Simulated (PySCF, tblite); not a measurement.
# C3H3NO2, a complex of two parts: NMR shifts, interaction energy, infrared bands, spin-spin couplings and core binding energies

Aim: the NMR shifts, interaction energy, infrared bands, spin-spin couplings and core binding energies of `O=C=O` with `CC#N`.

Computed with tblite 0.8.0 and PySCF 2.14.0; each step states its level. No surroundings beyond the atoms listed, unless a continuum is named. Atoms count from 0, parts from 1.

## (1) Starting point

9 atoms, charge 0, multiplicity 1; geometry: rigid parts in contact. Parts: 1 = atoms 0–2, `O=C=O`, charge 0; 2 = atoms 3–8, `CC#N`, charge 0.

## (2) Search for minima with GFN2-xTB

Job settings and geometry (Å):

```
{"job": {"kind": "dock", "xc": "GFN2-xTB", "basis": "xTB"}, "charge": 0, "multiplicity": 1, "parts": [{"atoms": "0-2", "charge": 0, "multiplicity": 1}, {"atoms": "3-8", "charge": 0, "multiplicity": 1}]}
O     -1.087959    -0.352498    -0.004124
C      0.000020     0.000007     0.000001
O      1.087939     0.352490     0.004123
C     -0.929260    -0.080973     3.705436
C      0.008326     0.693175     2.940224
N      0.754040     1.308852     2.331585
H     -1.598426     0.587852     4.245299
H     -1.511324    -0.713090     3.036002
H     -0.390477    -0.706035     4.416454
```

Level: GFN2-xTB search for minima from random contacts, gas phase.

Launch:

```bash
> OMP_NUM_THREADS=1 python cluster_run.py task.json out
```

This one command runs all jobs of the session in turn.

The program printed:

```text
step      E/eV     max force
  0    -516.90985    0.707
  1    -516.90052    2.479
  2    -516.91725    0.387
  3    -516.92293    0.345
  4    -516.94097    1.426
  5    -516.94436    1.725
  6    -516.96487    1.006
  7    -516.97604    0.504
  8    -516.98504    0.792
  9    -516.99307    0.817
 10    -517.00054    0.563
 11    -517.00430    0.178
 12    -517.00687    0.260
 13    -517.00913    0.337
 14    -517.01219    0.334
 15    -517.01611    0.245
 16    -517.01865    0.231
 17    -517.01920    0.321
 18    -517.02114    0.142
 19    -517.02198    0.068
 20    -517.02242    0.052
 21    -517.02253    0.055
 22    -517.02269    0.070
 23    -517.02287    0.062
 24    -517.02327    0.085
 25    -517.02398    0.116
 26    -517.02510    0.130
 27    -517.02628    0.107
 28    -517.02678    0.187
 29    -517.02758    0.177
 30    -517.02818    0.092
 31    -517.02898    0.063
 32    -517.02915    0.033
 33    -517.02934    0.042
 34    -517.02947    0.074
 35    -517.02961    0.074
 36    -517.02975    0.097
 37    -517.02992    0.062
 38    -517.03009    0.050
 39    -517.03025    0.035
 40    -517.03042    0.035
 41    -517.03056    0.029
 42    -517.03065    0.029
 43    -517.03075    0.047
 44    -517.03090    0.048
 45    -517.03110    0.049
 46    -517.03127    0.077
 47    -517.03141    0.080
 48    -517.03152    0.065
 49    -517.03158    0.031
 50    -517.03163    0.053
 51    -517.03167    0.052
 52    -517.03173    0.049
 53    -517.03178    0.039
 54    -517.03184    0.033
 55    -517.03191    0.029
 56    -517.03205    0.035
 57    -517.03234    0.064
 58    -517.03286    0.128
 59    -517.03349    0.123
 60    -517.03415    0.195
 61    -517.03338    0.236
 62    -517.03470    0.116
 63    -517.03482    0.100
 64    -517.03516    0.135
 65    -517.03546    0.069
 66    -517.03560    0.223
 67    -517.03589    0.080
 68    -517.03602    0.095
 69    -517.03601    0.181
 70    -517.03617    0.033
 71    -517.03621    0.041
 72    -517.03628    0.053
 73    -517.03630    0.015

distinct minima (kcal/mol above the one taken): 0.00 0.21 0.80 1.03 1.25
by PBE0-D3(BJ)/def2-SVP single points: 0.00 0.49 1.39 1.74 -
binding energy -2.372 kcal/mol
```

Hardware: 1 thread of Arm Neoverse V2, shared host.

Step by step:

```csv
step,energy from step 0 (eV),largest force (eV/Å)
0,0.0000,0.7075
3,-0.0131,0.3456
6,-0.0550,1.0063
9,-0.0832,0.8164
12,-0.0970,0.2600
15,-0.1063,0.2451
18,-0.1113,0.1426
21,-0.1127,0.0552
24,-0.1134,0.0849
27,-0.1164,0.1070
30,-0.1183,0.0918
33,-0.1195,0.0421
36,-0.1199,0.0969
39,-0.1204,0.0345
42,-0.1208,0.0294
45,-0.1213,0.0494
48,-0.1217,0.0656
51,-0.1218,0.0519
54,-0.1220,0.0328
57,-0.1225,0.0636
60,-0.1243,0.1953
63,-0.1250,0.1006
66,-0.1258,0.2236
69,-0.1262,0.1811
72,-0.1264,0.0532
73,-0.1264,0.0146
```

Close pairs (by a distance rule), those that changed most:

```csv
bond,before (Å),after (Å),change (Å)
C1–O2,1.144,1.141,-0.002
O0–C1,1.144,1.146,+0.002
C3–C4,1.437,1.435,-0.002
C4–N5,1.143,1.143,+0.001
C3–H7,1.089,1.090,+0.000
C3–H6,1.089,1.089,-0.000
C3–H8,1.089,1.089,+0.000
```

Contacts between the parts in the structure taken on (a selection, picked against the atoms' radii; other short pairs can be missing):

```csv
atoms,distance (Å),kind (by distance and angle),angle (°)
O0···C4,3.04,inside the van der Waals sum,–
```

Minima and a leading contact of each: 0.00 kcal/mol, O0···C4 3.04 Å (inside the van der Waals sum); 0.21 kcal/mol, C1···N5 2.94 Å (inside the van der Waals sum); 0.80 kcal/mol, H7···O0 2.46 Å (weak hydrogen bond); 1.03 kcal/mol, H7···O2 2.47 Å (weak hydrogen bond); 1.25 kcal/mol, O2···C3 3.33 Å (at van der Waals distance).

## (3) Optimising the geometry at PBE0-D3(BJ)/def2-SVPD

Job settings and geometry (Å):

```
{"job": {"xc": "PBE0", "basis": "def2-SVPD", "d3": "d3bj", "grid": 2, "kind": "geom", "shake": 0.01}, "charge": 0, "multiplicity": 1, "parts": [{"atoms": "0-2", "charge": 0, "multiplicity": 1}, {"atoms": "3-8", "charge": 0, "multiplicity": 1}]}
O     -0.690603    -0.575528     0.442949
C      0.126196    -0.061030    -0.162760
O      0.944679     0.417979    -0.786797
C     -0.984363    -0.049304     3.751739
C     -0.012072     0.724283     3.089520
N      0.787357     1.352268     2.562876
H     -1.654358     0.597937     4.342169
H     -1.593202    -0.564293     2.995794
H     -0.546507    -0.775678     4.430962
```

The program printed:

```text
step   0  E = -320.75873541  max force = 0.040291
step   1  E = -320.76300584  max force = 0.002070
step   2  E = -320.76304605  max force = 0.000337
step   3  E = -320.76306002  max force = 0.000405
optimisation converged
```

It took 27 s on 1 thread of Arm Neoverse V2, shared host; peak memory 0.71 GiB.

Relaxation path:

```csv
step,energy from step 0 (eV),largest force component (eV/Å)
0,0.0000,2.0718
1,-0.1162,0.1064
2,-0.1173,0.0173
3,-0.1177,0.0208
```

Close pairs (by a distance rule), those that changed most:

```csv
bond,before (Å),after (Å),change (Å)
C3–C4,1.408,1.453,+0.045
O0–C1,1.140,1.162,+0.022
C1–O2,1.135,1.157,+0.022
C4–N5,1.145,1.157,+0.012
C3–H8,1.087,1.098,+0.011
C3–H6,1.103,1.099,-0.004
C3–H7,1.099,1.099,-0.000
```

The next job starts from the end point, and lists it.

```csv
at the end point,value
"rotational constants (GHz, main isotopes)","6.673, 1.789, 1.425"
dipole moment (D),3.92
```

Contacts at the end point (a selection, picked against the atoms' radii; other short pairs can be missing):

```csv
atoms,distance (Å),kind (by distance and angle),angle (°)
O0···C4,3.14,inside the van der Waals sum,–
```

Against the parts relaxed at this level the binding energy is -3.23 kcal/mol, without counterpoise.

## (4) Shielding tensors: PBE0/pcSseg-2

Job settings and geometry (Å):

```
{"job": {"kind": "nmr", "xc": "PBE0", "basis": "pcSseg-2"}, "charge": 0, "multiplicity": 1, "parts": [{"atoms": "0-2", "charge": 0, "multiplicity": 1}, {"atoms": "3-8", "charge": 0, "multiplicity": 1}]}
O     -0.849891    -0.457942     0.382406
C     -0.014479     0.060452    -0.237114
O      0.809284     0.565886    -0.873229
C     -0.837647    -0.103718     3.804661
C      0.179632     0.679305     3.125048
N      0.983035     1.294930     2.565363
H     -1.491315     0.552315     4.395808
H     -1.442960    -0.636414     3.058443
H     -0.369076    -0.836170     4.475067
```

Level: GIAO PBE0/pcSseg-2 NMR shielding, non-relativistic, gas phase.

The program printed:

```text
coarse grid: 8352 points
cycle   1  E = -320.9466702645  dE =  8.525e-01  |g| = 9.279e-01  |ddm| = 2.191e+00
cycle   2  E = -320.5916055649  dE =  3.551e-01  |g| = 1.681e+00  |ddm| = 1.210e+00
cycle   3  E = -321.1006219502  dE = -5.090e-01  |g| = 2.047e-01  |ddm| = 8.463e-01
cycle   4  E = -321.1072504157  dE = -6.628e-03  |g| = 1.007e-01  |ddm| = 1.302e-01
cycle   5  E = -321.1092500578  dE = -2.000e-03  |g| = 1.913e-02  |ddm| = 5.867e-02
cycle   6  E = -321.1093205478  dE = -7.049e-05  |g| = 7.217e-03  |ddm| = 1.320e-02
cycle   7  E = -321.1093287424  dE = -8.195e-06  |g| = 3.029e-03  |ddm| = 4.047e-03
final grid: 83152 points
cycle   8  E = -321.1081757059  dE = -4.204e-05  |g| = 1.152e-02  |ddm| = 3.489e-02
cycle   9  E = -321.1081194692  dE =  5.624e-05  |g| = 2.120e-02  |ddm| = 1.261e-02
cycle  10  E = -321.1081980916  dE = -7.862e-05  |g| = 2.857e-03  |ddm| = 8.560e-03
cycle  11  E = -321.1081995681  dE = -1.476e-06  |g| = 5.632e-04  |ddm| = 1.373e-03
cycle  12  E = -321.1081996244  dE = -5.629e-08  |g| = 1.296e-04  |ddm| = 3.427e-04
cycle  13  E = -321.1081996265  dE = -2.102e-09  |g| = 8.029e-05  |ddm| = 9.334e-05
cycle  14  E = -321.1081996277  dE = -1.245e-09  |g| = 2.098e-05  |ddm| = 4.422e-05
cycle  15  E = -321.1081996278  dE = -9.328e-11  |g| = 3.290e-06  |ddm| = 1.227e-05
converged SCF energy = -321.1081996278

GIAO shielding tensors (ppm)
atom      isotropic    diamagn.    paramagn.     s11        s22        s33       span
  0 O      213.435     398.198    -184.764    113.557    121.358    405.390    291.832
  1 C       51.260     270.655    -219.395    -66.333    -64.214    284.326    350.660
  2 O      205.064     395.192    -190.128     98.560    105.673    410.958    312.398
  3 C      182.864     243.035     -60.171    174.027    176.355    198.210     24.182
  4 C       57.952     265.953    -208.001    -60.080    -55.533    289.470    349.550
  5 N      -35.672     335.509    -371.181   -207.484   -205.950    306.418    513.903
  6 H       29.538      25.255       4.283     25.093     27.188     36.333     11.240
  7 H       29.287      32.782      -3.494     23.906     29.105     34.851     10.945
  8 H       29.555      26.078       3.476     25.164     27.209     36.291     11.126

== part 1 alone, relaxed ==
coarse grid: 3264 points
cycle   1  E = -188.3429053242  dE =  6.333e-01  |g| = 8.452e-01  |ddm| = 1.477e+00
cycle   2  E = -188.1061776337  dE =  2.367e-01  |g| = 1.464e+00  |ddm| = 8.970e-01
cycle   3  E = -188.4686202453  dE = -3.624e-01  |g| = 2.589e-02  |ddm| = 6.032e-01
cycle   4  E = -188.4687186742  dE = -9.843e-05  |g| = 1.107e-02  |ddm| = 2.342e-02
cycle   5  E = -188.4687426344  dE = -2.396e-05  |g| = 1.885e-03  |ddm| = 8.351e-03
cycle   6  E = -188.4687431187  dE = -4.843e-07  |g| = 1.900e-04  |ddm| = 6.863e-04
final grid: 33624 points
cycle   7  E = -188.4643860605  dE = -9.823e-06  |g| = 9.556e-03  |ddm| = 2.247e-02
cycle   8  E = -188.4643586738  dE =  2.739e-05  |g| = 1.603e-02  |ddm| = 9.171e-03
cycle   9  E = -188.4644009459  dE = -4.227e-05  |g| = 2.602e-04  |ddm| = 5.999e-03
cycle  10  E = -188.4644009579  dE = -1.196e-08  |g| = 4.773e-05  |ddm| = 1.746e-04
cycle  11  E = -188.4644009583  dE = -4.004e-10  |g| = 1.780e-05  |ddm| = 4.113e-05
converged SCF energy = -188.4644009583

GIAO shielding tensors (ppm)
atom      isotropic    diamagn.    paramagn.     s11        s22        s33       span
  0 O      212.678     392.325    -179.646    111.783    111.784    414.468    302.684
  1 C       51.476     266.407    -214.931    -65.561    -65.561    285.550    351.112
  2 O      212.677     392.324    -179.648    111.781    111.782    414.467    302.686

== part 2 alone, relaxed ==
coarse grid: 5096 points
cycle   1  E = -132.5954594750  dE =  2.182e-01  |g| = 4.107e-01  |ddm| = 1.630e+00
cycle   2  E = -132.4547116470  dE =  1.407e-01  |g| = 9.025e-01  |ddm| = 8.792e-01
cycle   3  E = -132.6364315068  dE = -1.817e-01  |g| = 7.900e-02  |ddm| = 5.975e-01
cycle   4  E = -132.6378336741  dE = -1.402e-03  |g| = 2.574e-02  |ddm| = 7.021e-02
cycle   5  E = -132.6379886937  dE = -1.550e-04  |g| = 3.463e-03  |ddm| = 1.596e-02
cycle   6  E = -132.6379912576  dE = -2.564e-06  |g| = 1.106e-03  |ddm| = 3.381e-03
final grid: 49528 points
cycle   7  E = -132.6412913298  dE = -3.732e-05  |g| = 4.639e-03  |ddm| = 2.330e-02
cycle   8  E = -132.6412913547  dE = -2.490e-08  |g| = 4.677e-03  |ddm| = 5.739e-03
cycle   9  E = -132.6412964753  dE = -5.121e-06  |g| = 7.947e-04  |ddm| = 2.717e-03
cycle  10  E = -132.6412965921  dE = -1.169e-07  |g| = 3.142e-04  |ddm| = 5.907e-04
cycle  11  E = -132.6412966117  dE = -1.954e-08  |g| = 6.626e-05  |ddm| = 1.761e-04
cycle  12  E = -132.6412966127  dE = -1.068e-09  |g| = 5.899e-06  |ddm| = 5.626e-05
cycle  13  E = -132.6412966127  dE = -7.361e-12  |g| = 5.643e-07  |ddm| = 3.655e-06
converged SCF energy = -132.6412966127

GIAO shielding tensors (ppm)
atom      isotropic    diamagn.    paramagn.     s11        s22        s33       span
  0 C      183.439     243.797     -60.358    176.135    176.136    198.045     21.910
  1 C       60.876     263.140    -202.264    -54.372    -54.372    291.371    345.743
  2 N      -38.161     333.463    -371.624   -212.314   -212.312    310.144    522.457
  3 H       29.526      28.666       0.860     25.077     27.526     35.976     10.899
  4 H       29.526      28.668       0.858     25.077     27.526     35.976     10.898
  5 H       29.526      28.661       0.865     25.077     27.526     35.976     10.899
```

It took 31 s on 1 thread of Arm Neoverse V2, shared host; peak memory 0.9 GiB.

No reference compound was run at this level, so shieldings alone are listed.

```csv
atoms,environment,σ (ppm)
C1,carbon bonded to 2 O,51.3
C4,"carbon bonded to C, N",58.0
C3,"carbon bonded to C, 3 H",182.9
H7,hydrogen on a carbon bonded to C,29.29
H6,hydrogen on a carbon bonded to C,29.54
H8,hydrogen on a carbon bonded to C,29.55
O2,oxygen bonded to C,205.1
O0,oxygen bonded to C,213.4
N5,nitrogen bonded to C,-35.7
```

Charges from the same density, by scheme (e):

```csv
atoms,Mulliken,IAO,Hirshfeld,ESP fit
O0,-0.30,-0.38,-0.17,-0.39
C1,0.55,0.72,0.33,0.74
O2,-0.25,-0.34,-0.16,-0.35
C3,-0.04,-0.47,-0.09,-0.67
C4,-0.01,0.16,0.09,0.51
N5,-0.18,-0.27,-0.24,-0.51
```

Mayer bond orders: O0–C1 2.06, C1–O2 2.13, C3–C4 0.98, C4–N5 3.02.

Against the parts alone, each relaxed by itself:

```csv
atom,σ alone (ppm),σ in the cluster,shift on binding (ppm)
O2,212.68,205.06,+7.61
C4,60.88,57.95,+2.92
N5,-38.16,-35.67,-2.49
O0,212.68,213.43,-0.76
C3,183.44,182.86,+0.57
H7,29.53,29.29,+0.24
H8,29.53,29.55,-0.03
H6,29.53,29.54,-0.01
```

## (5) Counterpoise and decomposition: wB97M-D3(BJ)/def2-SVPD

Job settings and geometry (Å):

```
{"job": {"kind": "inter", "xc": "wB97M-D3(BJ)", "basis": "def2-SVPD", "pairs": false}, "charge": 0, "multiplicity": 1, "parts": [{"atoms": "0-2", "charge": 0, "multiplicity": 1}, {"atoms": "3-8", "charge": 0, "multiplicity": 1}]}
O     -0.849891    -0.457942     0.382406
C     -0.014479     0.060452    -0.237114
O      0.809284     0.565886    -0.873229
C     -0.837647    -0.103718     3.804661
C      0.179632     0.679305     3.125048
N      0.983035     1.294930     2.565363
H     -1.491315     0.552315     4.395808
H     -1.442960    -0.636414     3.058443
H     -0.369076    -0.836170     4.475067
```

With the program's defaults for keys left out, this is: wB97M-D3(BJ)/def2-SVPD interaction energy, counterpoise and uncorrected, gas phase.

The program printed:

```text
part 1, own basis, geometry of the cluster
coarse grid: 15544 points
cycle   1  E = -188.3542145508  dE =  6.135e-01  |g| = 8.544e-01  |ddm| = 2.294e+00
cycle   2  E = -188.3092340978  dE =  4.498e-02  |g| = 1.066e+00  |ddm| = 1.450e+00
cycle   3  E = -188.5011730738  dE = -1.919e-01  |g| = 3.582e-02  |ddm| = 8.318e-01
cycle   4  E = -188.5014520778  dE = -2.790e-04  |g| = 1.292e-02  |ddm| = 4.319e-02
cycle   5  E = -188.5014907194  dE = -3.864e-05  |g| = 5.913e-03  |ddm| = 2.473e-02
cycle   6  E = -188.5014962589  dE = -5.540e-06  |g| = 3.039e-03  |ddm| = 6.742e-03
final grid: 33624 points
cycle   7  E = -188.5014895836  dE =  1.873e-06  |g| = 4.562e-03  |ddm| = 5.590e-03
cycle   8  E = -188.5014842038  dE =  5.380e-06  |g| = 7.133e-03  |ddm| = 7.997e-03
cycle   9  E = -188.5014933588  dE = -9.155e-06  |g| = 9.395e-05  |ddm| = 4.872e-03
cycle  10  E = -188.5014933608  dE = -2.059e-09  |g| = 4.634e-05  |ddm| = 1.683e-04
cycle  11  E = -188.5014933614  dE = -6.117e-10  |g| = 2.155e-05  |ddm| = 7.130e-05
converged SCF energy = -188.5014933614

part 2, own basis, geometry of the cluster
coarse grid: 22896 points
cycle   1  E = -132.6280418884  dE =  2.671e-01  |g| = 4.758e-01  |ddm| = 3.001e+00
cycle   2  E = -132.5690607729  dE =  5.898e-02  |g| = 7.617e-01  |ddm| = 1.207e+00
cycle   3  E = -132.6913261393  dE = -1.223e-01  |g| = 3.528e-02  |ddm| = 7.549e-01
cycle   4  E = -132.6917058032  dE = -3.797e-04  |g| = 7.437e-03  |ddm| = 1.077e-01
cycle   5  E = -132.6917256820  dE = -1.988e-05  |g| = 2.551e-03  |ddm| = 2.508e-02
cycle   6  E = -132.6917279702  dE = -2.288e-06  |g| = 6.954e-04  |ddm| = 8.373e-03
final grid: 49528 points
cycle   7  E = -132.6917199545  dE = -1.326e-07  |g| = 5.396e-04  |ddm| = 3.106e-03
cycle   8  E = -132.6917199422  dE =  1.222e-08  |g| = 6.647e-04  |ddm| = 1.267e-03
cycle   9  E = -132.6917200285  dE = -8.627e-08  |g| = 9.751e-05  |ddm| = 7.254e-04
cycle  10  E = -132.6917200309  dE = -2.427e-09  |g| = 3.163e-05  |ddm| = 1.363e-04
cycle  11  E = -132.6917200313  dE = -3.753e-10  |g| = 1.823e-06  |ddm| = 1.368e-04
converged SCF energy = -132.6917200313

part 1, own basis, relaxed alone
coarse grid: 15544 points
cycle   1  E = -188.3542233011  dE =  6.126e-01  |g| = 8.545e-01  |ddm| = 2.294e+00
cycle   2  E = -188.3091274775  dE =  4.510e-02  |g| = 1.066e+00  |ddm| = 1.451e+00
cycle   3  E = -188.5012407501  dE = -1.921e-01  |g| = 3.571e-02  |ddm| = 8.322e-01
cycle   4  E = -188.5015211446  dE = -2.804e-04  |g| = 1.231e-02  |ddm| = 4.296e-02
cycle   5  E = -188.5015624772  dE = -4.133e-05  |g| = 2.255e-03  |ddm| = 2.446e-02
cycle   6  E = -188.5015643535  dE = -1.876e-06  |g| = 3.345e-04  |ddm| = 4.765e-03
final grid: 33624 points
cycle   7  E = -188.5015576044  dE = -5.849e-08  |g| = 2.142e-04  |ddm| = 1.411e-03
cycle   8  E = -188.5015576079  dE = -3.478e-09  |g| = 2.350e-04  |ddm| = 3.012e-04
cycle   9  E = -188.5015576168  dE = -8.951e-09  |g| = 2.120e-05  |ddm| = 2.005e-04
cycle  10  E = -188.5015576171  dE = -2.714e-10  |g| = 9.843e-06  |ddm| = 7.799e-05
converged SCF energy = -188.5015576171

part 2, own basis, relaxed alone
coarse grid: 22896 points
cycle   1  E = -132.6282226582  dE =  2.683e-01  |g| = 4.754e-01  |ddm| = 3.004e+00
cycle   2  E = -132.5696686023  dE =  5.855e-02  |g| = 7.600e-01  |ddm| = 1.206e+00
cycle   3  E = -132.6913630281  dE = -1.217e-01  |g| = 3.516e-02  |ddm| = 7.540e-01
cycle   4  E = -132.6917406384  dE = -3.776e-04  |g| = 7.386e-03  |ddm| = 1.077e-01
cycle   5  E = -132.6917603300  dE = -1.969e-05  |g| = 2.524e-03  |ddm| = 2.499e-02
cycle   6  E = -132.6917625760  dE = -2.246e-06  |g| = 6.881e-04  |ddm| = 8.343e-03
final grid: 49528 points
cycle   7  E = -132.6917618455  dE = -1.305e-07  |g| = 5.336e-04  |ddm| = 3.282e-03
cycle   8  E = -132.6917618336  dE =  1.188e-08  |g| = 6.574e-04  |ddm| = 1.217e-03
cycle   9  E = -132.6917619179  dE = -8.437e-08  |g| = 9.610e-05  |ddm| = 7.186e-04
cycle  10  E = -132.6917619203  dE = -2.352e-09  |g| = 3.131e-05  |ddm| = 1.361e-04
cycle  11  E = -132.6917619207  dE = -3.664e-10  |g| = 1.878e-06  |ddm| = 1.342e-04
converged SCF energy = -132.6917619207

cluster
final grid: 83152 points
cycle   1  E = -321.1965487770  dE = -1.689e-03  |g| = 2.333e-02  |ddm| = 7.914e-01
cycle   2  E = -321.1965521755  dE = -3.398e-06  |g| = 2.934e-02  |ddm| = 1.505e-01
cycle   3  E = -321.1967126410  dE = -1.605e-04  |g| = 3.895e-03  |ddm| = 2.636e-02
cycle   4  E = -321.1967179017  dE = -5.261e-06  |g| = 1.747e-03  |ddm| = 2.238e-02
cycle   5  E = -321.1967185887  dE = -6.871e-07  |g| = 6.805e-04  |ddm| = 4.870e-03
cycle   6  E = -321.1967186980  dE = -1.093e-07  |g| = 1.828e-04  |ddm| = 1.204e-03
cycle   7  E = -321.1967187073  dE = -9.246e-09  |g| = 1.067e-04  |ddm| = 4.557e-04
cycle   8  E = -321.1967187105  dE = -3.270e-09  |g| = 1.782e-05  |ddm| = 2.506e-04
cycle   9  E = -321.1967187108  dE = -2.969e-10  |g| = 5.843e-06  |ddm| = 7.582e-05
converged SCF energy = -321.1967187108

part 1 in the basis of the cluster
final grid: 83152 points
cycle   1  E = -188.5017893228  dE = -2.962e-04  |g| = 2.918e-03  |ddm| = 4.654e-01
cycle   2  E = -188.5017934877  dE = -4.165e-06  |g| = 5.259e-04  |ddm| = 5.798e-02
cycle   3  E = -188.5017935926  dE = -1.048e-07  |g| = 4.361e-04  |ddm| = 8.543e-03
cycle   4  E = -188.5017936256  dE = -3.305e-08  |g| = 6.181e-05  |ddm| = 4.238e-04
cycle   5  E = -188.5017936262  dE = -6.362e-10  |g| = 4.308e-05  |ddm| = 1.567e-04
cycle   6  E = -188.5017936266  dE = -3.486e-10  |g| = 6.345e-06  |ddm| = 4.895e-05
converged SCF energy = -188.5017936266

part 2 in the basis of the cluster
final grid: 83152 points
cycle   1  E = -132.6923621768  dE = -6.419e-04  |g| = 5.458e-03  |ddm| = 6.195e-01
cycle   2  E = -132.6923852646  dE = -2.309e-05  |g| = 1.232e-03  |ddm| = 1.274e-01
cycle   3  E = -132.6923865283  dE = -1.264e-06  |g| = 8.524e-04  |ddm| = 3.403e-02
cycle   4  E = -132.6923866823  dE = -1.539e-07  |g| = 2.220e-04  |ddm| = 1.856e-03
cycle   5  E = -132.6923866961  dE = -1.381e-08  |g| = 5.159e-05  |ddm| = 9.471e-04
cycle   6  E = -132.6923866972  dE = -1.147e-09  |g| = 8.462e-06  |ddm| = 3.195e-04
cycle   7  E = -132.6923866972  dE = -3.348e-11  |g| = 3.181e-06  |ddm| = 4.345e-05
converged SCF energy = -132.6923866972

Interaction energy (kcal/mol)
  counterpoise       -2.851
  uncorrected        -3.458
  dispersion part    -1.258
  deformation         0.065
  binding            -2.786

Decomposition of the uncorrected value (kcal/mol)
  electrostatic      -2.850
  Pauli               1.817
  orbital            -1.166
  dispersion         -1.258

Charge of each part in the cluster: -0.001 0.001
```

Wall time 32 s (1 thread of Arm Neoverse V2, shared host); peak memory 0.73 GiB.

Contacts at this geometry (a selection, picked against the atoms' radii; other short pairs can be missing):

```csv
atoms,distance (Å),kind (by distance and angle),angle (°)
O0···C4,3.14,inside the van der Waals sum,–
```

The decomposition goes in steps from the parts' own densities: electrostatics between them unchanged, then the rise on making their orbitals orthogonal (called Pauli here; it holds the exchange-correlation between the parts too, so it can be small or negative at long range), then orbital relaxation, then the dispersion term. Charges of the parts share the cluster's density out in proportion to the parts' own densities.

The SCF energies in the log hold no dispersion term; the tabulated energies do.

The parts:

```csv
part,SMILES,deformation (kcal/mol),HOMO alone (eV),charge in the cluster (e)
1,O=C=O,0.04,-13.29,-0.001
2,CC#N,0.02,-11.93,0.001
```

[end of part 1 of 3]
